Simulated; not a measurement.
The input, for the program:

```yaml
crystal:
  periodic: [false, false, false]
  atoms:
    - {symbol: N, position_ang: [0.000000, 0.000000, 0.000000]}
    - {symbol: O, position_ang: [0.000000, 0.000000, 2.262000]}
basis:
  gaussian: {orbitals: 6-31G}
magnetization: {spin_polarized: false, initial_magnetization: 3}
correlation: {method: ccsdt_q, electrons: outside_noble_gas}
scf: {lower_state_search: light}
```

```sh
$ dft run in.yaml --threads 1 --pin off --events-out ev --progress --plain --max-ram 2393MiB
```

Problem. Roughly how long does this take on 1 thread of Arm Neoverse V2, shared host, and how much host memory?

Solution. 11 s wall and 0.15 GiB.

```
330 factors; integrals over basis functions are off by at most 2.6e-8 eV
mean field evaluation 1: about -3506.4748 eV, gradient 2.7e1 eV
mean field evaluation 2: about -3506.4755 eV, gradient 2.7e1 eV
mean field evaluation 4: about -3507.1127 eV, gradient 2.6e1 eV
mean field evaluation 8: about -3509.8647 eV, gradient 5.3e0 eV
mean field evaluation 16: about -3509.9368 eV, gradient 1.4e-5 eV
mean field evaluation 32: about -3510.8376 eV, gradient 1.3e0 eV
mean field evaluation 64: about -3510.6431 eV, gradient 1.6e-3 eV
mean field evaluation 96: about -3510.7165 eV, gradient 9.2e-7 eV
mean field evaluation 128: about -3510.4281 eV, gradient 2.5e-3 eV
mean field evaluation 160: about -3510.9404 eV, gradient 5.9e-2 eV
...
cycle  34  -7.31927342 eV  change    5.7e-6 eV  update   1.6e-6
cycle  35  -7.31927087 eV  change    2.5e-6 eV  update   1.2e-6
cycle  36  -7.31927043 eV  change    4.5e-7 eV  update   1.0e-6
cycle  37  -7.31927081 eV  change   -3.8e-7 eV  update   8.8e-7
cycle  38  -7.31927153 eV  change   -7.2e-7 eV  update   8.4e-7
cycle  39  -7.31927165 eV  change   -1.2e-7 eV  update   8.0e-7
cycle  40  -7.31927148 eV  change    1.7e-7 eV  update   7.7e-7
cycle  41  -7.31927162 eV  change   -1.4e-7 eV  update   7.5e-7
cycle  42  -7.31927189 eV  change   -2.6e-7 eV  update   7.4e-7
cycle  43  -7.31927223 eV  change   -3.5e-7 eV  update   7.3e-7
perturbative correction -0.06813005 eV, -0.0025037330 hartree
WARN: these amplitudes may be one of several solutions (largest doubles amplitude 0.53, level shift 6.51 eV)
Total energy: -3517.32416683 eV, -129.2592790030 hartree
```
